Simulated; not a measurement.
A nudged elastic band was laid between two geometries of CH$_{6}$SSi (9 atoms, charge 0, multiplicity 1).

These are results of an electronic-structure code, RKS revPBE-D4/def2-SVP, not measurements.

- movable images: 5
- climbing image: yes
- spring: 5.0 eV/Å²
- optimiser: quadratic models (default)
- start path: through a guess of the saddle point
- force threshold: 0.05 eV/Å
- iteration limit: 60
- end points: relaxed

Image 0:

```xyz
9
Properties=species:S:1:pos:R:3
C -0.700 1.035 -0.903
S 1.037 0.436 -0.738
Si 0.757 -1.002 0.844
H -1.383 0.213 -1.194
H -0.695 1.797 -1.706
H -1.055 1.505 0.035
H 2.111 -1.599 1.100
H -0.217 -2.081 0.445
H 0.235 -0.350 2.100
```

Image 6:

```xyz
9
Properties=species:S:1:pos:R:3
C -0.694 1.116 -0.800
S 1.060 0.750 -0.360
Si 0.753 -1.065 0.763
H -1.309 1.287 0.106
H -1.135 0.300 -1.405
H -0.681 2.043 -1.404
H 2.117 -1.521 1.195
H 0.096 -2.127 -0.081
H -0.119 -0.829 1.970
```

(1) What changes between the two ends?

(2) Give the energies along the band, and the barrier.

(3) What is the geometry of the highest image?

(4) What are the harmonic wavenumbers there?

The band took 6 iterations and roughly 70 core-seconds.

Answers

(1) No bond is made or broken. The dihedral H4–C1–S2–Si3 goes from -61 to 62°. The two ends are copies of one structure, up to a mirror image or an exchange of like atoms.

(2) The forces met the threshold. The highest image is number 3 of 0 to 6, 4.6 kJ/mol above the ends, which have the same energy within 2 meV. A vibrational analysis at the climbing image gives one clearly imaginary mode, 140i cm⁻¹: a first-order saddle point.

```
image  path coordinate (Å)  energy (kJ/mol)  dihedral H4–C1–S2–Si3 (°)
    0                 0.00              0.0                        -61
    1                 0.55              1.1                        -42
    2                 1.10              3.4                        -21
    3                 1.65              4.6                          0
    4                 2.21              3.3                         22
    5                 2.76              1.0                         43
    6                 3.32              0.0                         62
```

(3) 
```xyz
9
Properties=species:S:1:pos:R:3
C -0.694 1.121 -0.839
S 1.058 0.652 -0.473
Si 0.752 -1.066 0.789
H -1.417 0.446 -0.342
H -0.856 1.073 -1.933
H -0.870 2.155 -0.484
H 2.131 -1.552 1.133
H -0.016 -2.155 0.083
H 0.002 -0.720 2.050
```

(4) 140i, 126, 179, 495, 600, 620, 685, 883, 888, 932, 939, 948, 1294, 1399, 1416, 2139, 2143, 2182, 2983, 3092, 3094 cm⁻¹.

Run time: 70 s on 1 thread of Arm Neoverse V1 (shared host), peak memory 0.25 GiB.
